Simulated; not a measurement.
System: bromine atom, Br, charge 0, multiplicity 2.

Property: ionisation energy (to the triplet state of charge +1; each state is the SCF solution reached for its spin), in eV. Cores are frozen in the correlated levels unless marked. Open shells are spin-unrestricted. No spin-orbit coupling. The frozen core is the preceding noble-gas configuration, with the filled d and f shells of earlier blocks. Non-relativistic. CBS(X,Y): correlation extrapolated as X^-3; Hartree-Fock from the larger set.

CCSD(T)/CBS(aug-cc-pVTZ,aug-cc-pVQZ) gives 11.86 eV.

Problem. Another calculation gave 11.95 eV. Which level was it?
A. B3LYP/def2-TZVPD
B. B2PLYP/def2-TZVPD
C. SVWN5/def2-TZVPD

Solution. A, B3LYP/def2-TZVPD. The others give 11.77 (B2PLYP), 12.10 (SVWN5) eV.
